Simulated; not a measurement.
# Nudged elastic band run: H$_{8}$OSi$_{2}$

The input (input.yaml):

```yaml
crystal:
  periodic: [false, false, false]
  atoms:
    - { symbol: Si, position_ang: [-0.170167, 0.384488, -0.217721] }
    - { symbol: H, position_ang: [-0.350137, 0.639311, 1.230944] }
    - { symbol: H, position_ang: [1.273825, 0.324815, -0.543846] }
    - { symbol: H, position_ang: [-0.754374, 1.537619, -0.954315] }
    - { symbol: Si, position_ang: [-1.271602, -1.611747, -0.86959] }
    - { symbol: H, position_ang: [-1.99824, -2.221679, 0.272131] }
    - { symbol: H, position_ang: [-2.271211, -1.328741, -1.933701] }
    - { symbol: H, position_ang: [-0.312436, -2.604742, -1.414247] }
    - { symbol: O, position_ang: [0.940497, -2.135742, 1.370525] }
    - { symbol: H, position_ang: [1.434658, -2.869735, 1.036576] }
    - { symbol: H, position_ang: [0.512087, -2.448847, 2.153644] }
basis:
  gaussian: { orbitals: def2-SVP }
hamiltonian:
  xc: hf
neb:
  order_check: false
  images: 4
  f_tol: 0.05
  max_iterations: 60
  climbing: false
  final_atoms:
    - { symbol: Si, position_ang: [0.37601912, -0.30308476, -0.61632101] }
    - { symbol: H, position_ang: [-0.53096399, -1.24580275, 3.70282026] }
    - { symbol: H, position_ang: [1.28247424, -0.12765939, -1.7803335] }
    - { symbol: H, position_ang: [-0.14582385, 1.01909537, -0.21607146] }
    - { symbol: Si, position_ang: [-1.39848837, -1.74875615, -1.23682608] }
    - { symbol: H, position_ang: [-2.38385892, -1.87772681, -0.13485303] }
    - { symbol: H, position_ang: [-2.08948916, -1.22249058, -2.44173937] }
    - { symbol: H, position_ang: [-0.86647306, -3.100828, -1.55225377] }
    - { symbol: O, position_ang: [1.20792493, -0.89918806, 0.69217226] }
    - { symbol: H, position_ang: [1.69890259, -1.70217509, 0.62229608] }
    - { symbol: H, position_ang: [-0.11732352, -1.12638377, 3.09150962] }
  initial_path:
    images:
      - { positions_ang: [[-0.170167, 0.384488, -0.217721], [-0.350137, 0.639311, 1.230944], [1.273825, 0.324815, -0.543846], [-0.754374, 1.537619, -0.954315], [-1.271602, -1.611747, -0.86959], [-1.99824, -2.221679, 0.272131], [-2.271211, -1.328741, -1.933701], [-0.312436, -2.604742, -1.414247], [0.940497, -2.135742, 1.370525], [1.434658, -2.869735, 1.036576], [0.512087, -2.448847, 2.153644]] }
      - { positions_ang: [[-0.10372054, 0.23107238, -0.13126145], [-0.23093879, 0.38953086, 1.46166056], [1.31836347, 0.19598338, -0.50672641], [-0.72587251, 1.39689463, -0.77863617], [-1.17205545, -1.69519233, -0.82344494], [-1.88170453, -2.32800372, 0.30313647], [-2.16164238, -1.37604826, -1.87029294], [-0.20165405, -2.65362329, -1.3817682], [0.85328868, -1.96933781, 1.08451813], [0.89971332, -2.70985931, 0.78113182], [0.43912277, -1.81641654, 1.99208312]] }
      - { positions_ang: [[-0.03727407, 0.07765677, -0.04480191], [-0.11174059, 0.13975071, 1.69237712], [1.36290194, 0.06715177, -0.46960681], [-0.69737101, 1.25617027, -0.60295734], [-1.07250891, -1.77863766, -0.77729987], [-1.76516906, -2.43432843, 0.33414193], [-2.05207375, -1.42335551, -1.80688487], [-0.0908721, -2.70250457, -1.34928939], [0.76608036, -1.80293363, 0.79851125], [0.36476864, -2.54998363, 0.52568764], [0.36615855, -1.18398608, 1.83052225]] }
      - { positions_ang: [[0.07196315, -0.05985778, -0.12452191], [-0.14790598, -0.23727204, 2.18675237], [1.36463179, -0.02334311, -0.71690431], [-0.57566098, 1.15246554, -0.45530863], [-1.09788618, -1.80603949, -0.85074709], [-1.84229284, -2.36553799, 0.25274513], [-2.01572939, -1.40210543, -1.90849254], [-0.20167951, -2.80172177, -1.37689074], [0.81956595, -1.55562284, 0.6628407], [0.41761756, -2.31647165, 0.44283165], [0.24027644, -0.91949343, 2.01809537]] }
      - { positions_ang: [[0.22399113, -0.18147127, -0.37042146], [-0.33943499, -0.74153739, 2.94478631], [1.32355301, -0.07550125, -1.24861891], [-0.36074242, 1.08578046, -0.33569005], [-1.24818728, -1.77739782, -1.04378658], [-2.11307588, -2.1216324, 0.05894605], [-2.05260927, -1.31229801, -2.17511596], [-0.53407628, -2.95127489, -1.46457226], [1.01374544, -1.22740545, 0.67750648], [1.05826008, -2.00932337, 0.53256387], [0.06147646, -1.0229386, 2.55480249]] }
      - { positions_ang: [[0.37601912, -0.30308476, -0.61632101], [-0.53096399, -1.24580275, 3.70282026], [1.28247424, -0.12765939, -1.7803335], [-0.14582385, 1.01909537, -0.21607146], [-1.39848837, -1.74875615, -1.23682608], [-2.38385892, -1.87772681, -0.13485303], [-2.08948916, -1.22249058, -2.44173937], [-0.86647306, -3.100828, -1.55225377], [1.20792493, -0.89918806, 0.69217226], [1.69890259, -1.70217509, 0.62229608], [-0.11732352, -1.12638377, 3.09150962]] }
```

Command:

```bash
$ dft run input.yaml --threads 1 --pin off --max-ram 2048MiB --backend cpu --events-out ev --progress --plain --runs-dir out
```

Output, in part (warnings, iteration lines, the closing report on the highest movable image, with atoms numbered from 0):

```
NEB end point (image 0): max|allowed force component| = 1.681e-2 eV/Å (the criterion of neb.relax_end_points is 1.000e-2)
NEB end point (image 5): max|allowed force component| = 2.124e-2 eV/Å (the criterion of neb.relax_end_points is 1.000e-2)
NEB iter   1: max|band force component| = 1.573e1 eV/Å  barrier→ = 4.6215 eV  barrier← = 4.8512 eV  Δτ_max = 0.2000 Å  (167 SCF iters)
NEB iter   2: max|band force component| = 3.111e0 eV/Å  barrier→ = 2.6046 eV  barrier← = 2.8343 eV  Δτ_max = 0.2000 Å  (106 SCF iters)
NEB iter   3: max|band force component| = 1.611e0 eV/Å  barrier→ = 1.7718 eV  barrier← = 2.0015 eV  Δτ_max = 0.2000 Å  (95 SCF iters)
NEB iter   4: max|band force component| = 1.557e0 eV/Å  barrier→ = 2.0542 eV  barrier← = 2.2839 eV  Δτ_max = 0.2000 Å  (102 SCF iters)
NEB iter   5: max|band force component| = 1.822e0 eV/Å  barrier→ = 2.1142 eV  barrier← = 2.3439 eV  Δτ_max = 0.1020 Å  (97 SCF iters)
NEB iter   6: max|band force component| = 7.054e-1 eV/Å  barrier→ = 2.0349 eV  barrier← = 2.2646 eV  Δτ_max = 0.2000 Å  (90 SCF iters)
NEB iter   7: max|band force component| = 8.918e-1 eV/Å  barrier→ = 1.6801 eV  barrier← = 1.9098 eV  Δτ_max = 0.1005 Å  (95 SCF iters)
NEB iter   8: max|band force component| = 7.068e-1 eV/Å  barrier→ = 1.4507 eV  barrier← = 1.6804 eV  Δτ_max = 0.0998 Å  (90 SCF iters)
NEB iter   9: max|band force component| = 7.565e-1 eV/Å  barrier→ = 1.2339 eV  barrier← = 1.4636 eV  Δτ_max = 0.0502 Å  (86 SCF iters)
NEB iter  10: max|band force component| = 6.668e-1 eV/Å  barrier→ = 1.1559 eV  barrier← = 1.3856 eV  Δτ_max = 0.0500 Å  (86 SCF iters)
NEB iter  11: max|band force component| = 3.717e-1 eV/Å  barrier→ = 1.0664 eV  barrier← = 1.2961 eV  Δτ_max = 0.0989 Å  (85 SCF iters)
NEB iter  12: max|band force component| = 1.259e-1 eV/Å  barrier→ = 0.9424 eV  barrier← = 1.1721 eV  Δτ_max = 0.0559 Å  (91 SCF iters)
NEB iter  13: max|band force component| = 2.299e-1 eV/Å  barrier→ = 0.9685 eV  barrier← = 1.1982 eV  Δτ_max = 0.0280 Å  (86 SCF iters)
NEB iter  14: max|band force component| = 1.836e-1 eV/Å  barrier→ = 0.9732 eV  barrier← = 1.2029 eV  Δτ_max = 0.0280 Å  (83 SCF iters)
NEB iter  15: max|band force component| = 9.885e-2 eV/Å  barrier→ = 0.9766 eV  barrier← = 1.2063 eV  Δτ_max = 0.0280 Å  (83 SCF iters)
NEB iter  16: max|band force component| = 5.859e-2 eV/Å  barrier→ = 0.9806 eV  barrier← = 1.2103 eV  Δτ_max = 0.0280 Å  (85 SCF iters)
NEB iter  17: max|band force component| = 7.520e-2 eV/Å  barrier→ = 0.9634 eV  barrier← = 1.1930 eV  Δτ_max = 0.0140 Å  (84 SCF iters)
NEB iter  18: max|band force component| = 5.034e-2 eV/Å  barrier→ = 0.9420 eV  barrier← = 1.1717 eV  Δτ_max = 0.0140 Å  (83 SCF iters)
NEB iter  19: max|band force component| = 3.065e-2 eV/Å  barrier→ = 0.9201 eV  barrier← = 1.1497 eV  Δτ_max = 0.0000 Å  (198 SCF iters)
Total energy: -17880.37103372 eV, -657.0915157384 hartree
Atom 0 at    -0.117558    -0.094204     0.012588 Å, force    -0.549455     0.422342     0.280946 eV/Å
Atom 1 at    -0.332593    -0.156054     1.531024 Å, force     0.011103     0.299325    -0.853434 eV/Å
Atom 2 at     1.140263     0.153974    -0.751522 Å, force    -0.103239    -0.039360     0.523005 eV/Å
Atom 3 at    -0.891877     1.134523    -0.167442 Å, force    -0.473492     0.467186    -0.560144 eV/Å
Atom 4 at    -1.370163    -1.824841    -1.036094 Å, force    -0.032911     0.066140     0.060314 eV/Å
Atom 5 at    -2.558672    -2.104838    -0.194098 Å, force    -0.067768    -0.050506    -0.006015 eV/Å
Atom 6 at    -1.829414    -1.342917    -2.363373 Å, force     0.023686    -0.024657     0.009005 eV/Å
Atom 7 at    -0.650744    -3.114968    -1.238929 Å, force     0.071818     0.123906     0.083120 eV/Å
Atom 8 at     1.476059    -1.459755     1.264317 Å, force     0.143403    -0.270207     0.680092 eV/Å
Atom 9 at     1.276607    -2.368850     1.111002 Å, force     0.101031    -0.325722     0.161872 eV/Å
Atom 10 at     0.890992    -1.157070     1.962928 Å, force     0.875823    -0.668447    -0.378760 eV/Å
Dipole moment:     0.026341    -0.366536     0.259130 e Å
```

It converged. No image climbed, so the highest image needn't sit at the top of the path. A band with more images between the same ends climbed to 2.70 eV, so this one has probably stepped over the top. The orbitals stay closed-shell, which can raise the energy where a bond breaks towards radicals; this wasn't checked here.

Final band (atoms are numbered from 1 in the order of the input):

```
image  path coordinate (Å)  energy (kJ/mol)  Si1–H2 (Å)  O9–H11 (Å)  Si1–O9 (Å)
    0                 0.00              0.0        1.48        0.95        3.18
    1                 1.44              4.1        1.48        0.95        3.06
    2                 2.87             88.8        1.53        0.96        2.44
    3                 4.31             83.6        2.37        1.89        1.71
    4                 5.74            -17.5        3.55        2.46        1.66
    5                 7.18            -22.2        4.51        2.75        1.66
```

Time of the run: 100 s on 1 thread of Arm Neoverse V1, on a shared host, peak memory 0.16 GiB.
